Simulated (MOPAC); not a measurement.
# [CH6N3]+ (guanidine, conjugate monoacid): PM6-ORG

What is the vertical ionisation energy of [CH6N3]+ (guanidine, conjugate monoacid) at PM6-ORG? 

Program for the calculation: MOPAC 23.2.5.

5 further runs of the same task are left out: 5 set aside as unsound or not needed.

### Step 1. Starting point

The species is [CH6N3]+ (10 atoms), meant as a singlet with charge +1. As SMILES, `NC(N)=[NH2+]`. Geometry: optimised at PM6-ORG. This is one conformer, not always the lowest.

Bond lengths: N1–C2 1.357 Å, C2–N3 1.357 Å, C2–N4 1.368 Å, N1–H5 0.948 Å, N1–H6 0.948 Å, N3–H7 0.948 Å, N3–H8 0.948 Å, N4–H9 0.953 Å, N4–H10 0.953 Å. Some angles: N1–C2–N3 119.6°, N1–C2–N4 120.2°, N3–C2–N4 120.2°, C2–N1–H5 119.5°, C2–N1–H6 119.4°, C2–N3–H7 119.4°, C2–N3–H8 119.5°, C2–N4–H9 117.7°, C2–N4–H10 117.7°, H5–N1–H6 117.5°.

### Step 2. Vibrational wavenumbers at PM6-ORG

The input, calc.mop:

```
PM6-ORG FORCE CHARGE=1 THERMO(298,398,100) SINGLET AUX(PRECISION=6) THREADS=1
frequencies of CH6N3
NC(N)=[NH2+]
N -1.171659 1 0.476859 1 -0.475850 1
C 0.006762 1 -0.001001 1 -0.002616 1
N 0.493867 1 -1.174538 1 -0.478434 1
N 0.676291 1 0.672736 1 0.982388 1
H -1.495643 1 0.172221 1 -1.312865 1
H -1.498380 1 1.307370 1 -0.156319 1
H 1.327723 1 -1.494615 1 -0.160946 1
H 0.190007 1 -1.500411 1 -1.314993 1
H 1.339740 1 0.196452 1 1.472909 1
H 0.194998 1 1.331104 1 1.474849 1
```

On the command line:

```console
mopac calc.mop
```

calc.out, shortened:

```text
MOPAC v23.2.5
PM6-ORG CALCULATION RESULTS
[...]
           Empirical Formula: C H6 N3  =    10 atoms
      MOLECULAR POINT GROUP   :   C1
[...]
 DIPOLE           X         Y         Z       TOTAL
 POINT-CHG.     6.470     0.083     0.070     6.470
 HYBRID        -0.001     0.002     0.119     0.119
 SUM            6.468     0.085     0.189     6.472
          GRADIENT NORM =   0.02440
[...]
          ZERO POINT ENERGY      52.437 KCAL/MOL
[...]
 FREQUENCY           120.61         N  3 -- H  7         +21.8% (213.6%)      0.1%
[...]
 FREQUENCY           310.49         N  4 -- H  9         +21.5% ( 89.6%)      2.8%
[...]
 FREQUENCY          3065.68         N  1 -- H  6         +25.2% ( 52.1%)     97.8%
[...]
 FREQUENCY          3166.49         N  3 -- H  8         +24.4% ( 47.8%)     99.4%
[...]
 FREQUENCY          3167.51         N  1 -- H  6         +26.7% ( 50.0%)     99.3%
[...]
 FREQUENCY          3170.51         N  4 -- H  9         +44.3% ( 64.2%)     99.5%
[...]
   TEMP. (K)   PARTITION FUNCTION   H.O.F.    ENTHALPY  HEAT CAPACITY ENTROPY
                                   KCAL/MOL   CAL/MOLE    CAL/K/MOL  CAL/K/MOL
 298.00  VIB.     0.5804D+01                  1704.7553    12.9951     9.2152
         ROT.     0.3934D+05                   888.2803     2.9808    24.0056
         INT.     0.2283D+06                  2593.0356    15.9759    33.2208
         TRA.     0.4502D+27                  1480.4672     4.9680    38.1970
         TOT.                      147.845    4073.5028    20.9439    71.4178
 298.00  VIB.     0.5804D+01                  1704.7553    12.9951     9.2152
         ROT.     0.3934D+05                   888.2803     2.9808    24.0056
[...]
           FORCE CONSTANT IN CARTESIAN COORDINATES (Millidynes/A)
    ATOM   CHEMICAL       X               Y               Z
   NUMBER   SYMBOL  FORCE CONSTANT  FORCE CONSTANT  FORCE CONSTANT
      1       N       12.380699        9.720019        0.680487
      2       C       13.097460       12.838413        1.770968
      3       N       10.597679       11.510215        0.681510
      4       N       10.049919       10.876152        1.200065
      5       H        2.258286        4.151416        0.558398
      6       H        2.269745        4.545550        0.167088
      7       H        5.408467        1.406843        0.164802
      8       H        2.388744        4.023566        0.553851
      9       H        5.092547        1.420911        0.493637
     10       H        2.568490        3.944284        0.498732
[...]
 * JOB ENDED NORMALLY *
[...]
```

It took 0.14 s on 1 thread of AMD EPYC 9R14 (Zen 4), shared host.

### Step 3. Doublet [CH6N3]2+: a single-point energy at PM6-ORG

The input, input.mop:

```
UHF DOUBLET DISP 1SCF CHARGE=2 PM6-ORG AUX(PRECISION=6) THREADS=1
CH6N3

N     -1.171659 1     0.476859 1    -0.475850 1
C      0.006762 1    -0.001001 1    -0.002616 1
N      0.493867 1    -1.174538 1    -0.478434 1
N      0.676291 1     0.672736 1     0.982388 1
H     -1.495643 1     0.172221 1    -1.312865 1
H     -1.498380 1     1.307370 1    -0.156319 1
H      1.327723 1    -1.494615 1    -0.160946 1
H      0.190007 1    -1.500411 1    -1.314993 1
H      1.339740 1     0.196452 1     1.472909 1
H      0.194998 1     1.331104 1     1.474849 1
```

On the command line:

```console
mopac input.mop
```

input.out, shortened:

```text
MOPAC v23.2.5
PM6-ORG CALCULATION RESULTS
[...]
           Empirical Formula: C H6 N3  =    10 atoms
      MOLECULAR POINT GROUP   :   C1
[...]
     SCF FIELD WAS ACHIEVED
[...]
                              SUM =        468.69361 KCAL/MOL = FINAL HEAT OF FORMATION
          TOTAL ENERGY            =       -720.94984 EV
          ELECTRONIC ENERGY       =      -2386.02651 EV
          CORE-CORE REPULSION     =       1665.07667 EV
          COSMO AREA              =         95.92 SQUARE ANGSTROMS
          COSMO VOLUME            =         77.87 CUBIC ANGSTROMS
          IONIZATION POTENTIAL    =         20.545184 EV
          ALPHA SOMO LUMO (EV)    =        -20.545-10.880
          BETA  SOMO LUMO (EV)    =        -20.760-13.080
          NO. OF ALPHA ELECTRONS  =         12
          NO. OF BETA  ELECTRONS  =         11
          MOLECULAR WEIGHT        =         60.0785         POINT GROUP:  C1
[...]
              NET ATOMIC CHARGES AND DIPOLE CONTRIBUTIONS
  ATOM NO.   TYPE          CHARGE      No. of ELECS.   s-Pop       p-Pop
    1          N           0.270106        4.7299     1.47950     3.25039
    2          C          -0.031176        4.0312     1.03209     2.99908
    3          N           0.270052        4.7299     1.47944     3.25050
    4          N           0.064641        4.9354     1.51443     3.42093
    5          H           0.234403        0.7656     0.76560
    6          H           0.244528        0.7555     0.75547
    7          H           0.244541        0.7555     0.75546
    8          H           0.234427        0.7656     0.76557
    9          H           0.234241        0.7658     0.76576
   10          H           0.234238        0.7658     0.76576
 DIPOLE           X         Y         Z       TOTAL
 POINT-CHG.    -0.633    -0.637    -1.006     1.348
 HYBRID        -0.087    -0.088    -0.081     0.148
 SUM           -0.720    -0.725    -1.087     1.492
[...]
                    (S**2)  =    1.194759
[...]
 * JOB ENDED NORMALLY *
[...]
```

Run time: 0.04 s. Hardware: 1 thread of AMD EPYC 9R14 (Zen 4), shared host.

### Step 4. What came out

Level: PM6-ORG.

| quantity | value |
| --- | --- |
| run 2, PM6-ORG: heat of formation | 147.8 kcal/mol |
| run 2, PM6-ORG: lowest harmonic wavenumber | 121 cm⁻¹ |
| run 2, PM6-ORG: highest harmonic wavenumber | 3171 cm⁻¹ |
| run 2, PM6-ORG: zero-point energy | 219.4 kJ/mol |
| doublet [CH6N3]2+: total energy | -26.49442 Eh |
| doublet [CH6N3]2+: HOMO energy (over α and β) | -20.55 eV |
| doublet [CH6N3]2+: dispersion energy | -72.69 kJ/mol |
| doublet [CH6N3]2+: heat of formation | 468.7 kcal/mol |
| doublet [CH6N3]2+: ⟨S²⟩ | 1.195 |
| vertical ionisation energy (to the doublet dication) | 13.913 eV |

In words: The vertical ionisation energy comes to 13.91 eV (321 kcal/mol). All 24 modes (run 2, PM6-ORG) are real, so the shape is a minimum at this level. ⟨S²⟩ (doublet [CH6N3]2+) is 1.19 where a pure doublet has 0.75: the reference is spin-contaminated.
